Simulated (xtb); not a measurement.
CH₄, triplet, at the geometry of the source list (a higher spin typed on purpose: for a closed-shell molecule this is an excited state); GFN1-xTB in xtb.

Here is a job for xtb.
```
$ xtb mol.xyz --gfn 1 --uhf 2 --etemp 10000 --json

# file mol.xyz
5

C     -0.00000000    -0.00000000     0.00000000
H     -0.70640000    -0.28200000    -0.76870000
H      0.11510000     1.07520000     0.00700000
H     -0.36470000    -0.32970000     0.96310000
H      0.95600000    -0.46350000    -0.20140000
```

Task: Predict the main parts of the log of this xtb run.

Result: 
```
   ID    Z sym.   atoms
    1    6 C      1
    2    1 H      2-5

           -------------------------------------------------
          |                Calculation Setup                |
           -------------------------------------------------

           -------------------------------------------------
          |                 G F N 1 - x T B                 |
           -------------------------------------------------

          ...................................................
          :                      SETUP                      :
          :.................................................:
          :  # basis functions                  12          :
          :  # atomic orbitals                  12          :
          :  # shells                           10          :
          :  # electrons                         8          :
          :  # halogen bonds                     0          :
          :  max. iterations                   250          :
          :  Hamiltonian                  GFN1-xTB          :
          :  restarted?                      false          :
          :  GBSA solvation                  false          :
          :  PC potential                    false          :
          :  electronic temp.        10000.0000000     K    :
          :  accuracy                    1.0000000          :
          :  -> integral cutoff          0.2500000E+02      :
          :  -> integral neglect         0.1000000E-07      :
          :  -> SCF convergence          0.1000000E-05 Eh   :
          :  -> wf. convergence          0.2000000E-04 e    :
          :  Broyden damping             0.4000000          :
          :  net charge                          0          :
          :  unpaired electrons                  2          :
          ...................................................

 iter      E             dE          RMSdq      gap      omega  full diag
   1     -4.0454753 -0.404548E+01  0.579E+00    2.32       0.0  T
   2     -4.0549143 -0.943908E-02  0.345E+00    2.39       1.0  T
   3     -4.0561855 -0.127120E-02  0.113E+00    2.50       1.0  T
   4     -4.0486898  0.749575E-02  0.304E+00    2.34       1.0  T
   5     -4.0579990 -0.930926E-02  0.198E-01    2.44       1.0  T
   6     -4.0580683 -0.692925E-04  0.373E-02    2.45       1.2  T
   7     -4.0580707 -0.232085E-05  0.115E-02    2.45       3.9  T
   8     -4.0580709 -0.245655E-06  0.168E-03    2.45      26.6  T
   9     -4.0580709 -0.498860E-08  0.152E-04    2.45     294.5  T
  10     -4.0580709 -0.430900E-10  0.144E-07    2.45  100000.0  T

   *** convergence criteria satisfied after 10 iterations ***

 transition dipole moment (au) for excitation:           4           5
     X       Y       Z
  -0.1456   0.2027  -0.1927  total (au/Debye):    0.315   0.802
 dE (eV)             :   10.244
 oscillator strength :  0.35301E-01

         :::::::::::::::::::::::::::::::::::::::::::::::::::::
         ::                     SUMMARY                     ::
         :::::::::::::::::::::::::::::::::::::::::::::::::::::
         :: total energy              -3.987644168459 Eh    ::
         :: gradient norm              0.015347369354 Eh/a0 ::
         :: HOMO-LUMO gap              2.451579424065 eV    ::
         ::.................................................::
         :: SCC energy                -4.058070909517 Eh    ::
         :: -> electrostatic           0.001896589955 Eh    ::
         :: repulsion energy           0.070881475466 Eh    ::
         :: dispersion energy         -0.000454734407 Eh    ::
         :: halogen bond corr.         0.000000000000 Eh    ::
         :: add. restraining           0.000000000000 Eh    ::
         :: total charge              -0.000000000000 e     ::
         :::::::::::::::::::::::::::::::::::::::::::::::::::::

           -------------------------------------------------
          |                Property Printout                |
           -------------------------------------------------

    * Orbital Energies and Occupations

         #    Occupation            Energy/Eh            Energy/eV
      -------------------------------------------------------------
         1        1.9871           -0.6475863             -17.6217
         2        1.6710           -0.5329092             -14.5012
         3        1.6710           -0.5329066             -14.5011
         4        1.6709           -0.5328991             -14.5009
         5        0.6758           -0.1564216              -4.2564 (HOMO)
         6        0.1081           -0.0663277              -1.8049 (LUMO)
         7        0.1081           -0.0663239              -1.8048
         8        0.1081           -0.0663212              -1.8047
         9        0.0000            0.2648708               7.2075
        10        0.0000            0.2649134               7.2087
        11        0.0000            0.2649691               7.2102
        12                          0.5267504              14.3336
      -------------------------------------------------------------
                  HL-Gap            0.0900939 Eh            2.4516 eV
             Fermi-level           -0.3217503 Eh           -8.7553 eV

  Mulliken/CM5 charges         n(s)   n(p)   n(d)
     1C     0.13295 -0.06229   1.117  2.750  0.000
     2H    -0.03323  0.01557   1.033  0.000  0.000
     3H    -0.03324  0.01557   1.033  0.000  0.000
     4H    -0.03324  0.01557   1.033  0.000  0.000
     5H    -0.03324  0.01557   1.033  0.000  0.000

Wiberg/Mayer (AO) data.
largest (>0.10) Wiberg bond orders for each atom

 ---------------------------------------------------------------------------
     #   Z sym  total        # sym  WBO       # sym  WBO       # sym  WBO
 ---------------------------------------------------------------------------
     1   6 C    3.065 --     4 H    0.766     5 H    0.766     3 H    0.766
                             2 H    0.766
     2   1 H    0.891 --     1 C    0.766
     3   1 H    0.891 --     1 C    0.766
     4   1 H    0.891 --     1 C    0.766
     5   1 H    0.891 --     1 C    0.766
 ---------------------------------------------------------------------------

Topologies differ in total number of bonds
Writing topology from bond orders to xtbtopo.mol

 dipole moment from electron density (au)
     X       Y       Z
   0.0000  -0.0000   0.0000  total (Debye):    0.000

           -------------------------------------------------
          | TOTAL ENERGY               -3.987644168459 Eh   |
          | GRADIENT NORM               0.015347369354 Eh/α |
          | HOMO-LUMO GAP               2.451579424065 eV   |
           -------------------------------------------------

normal termination of xtb
```
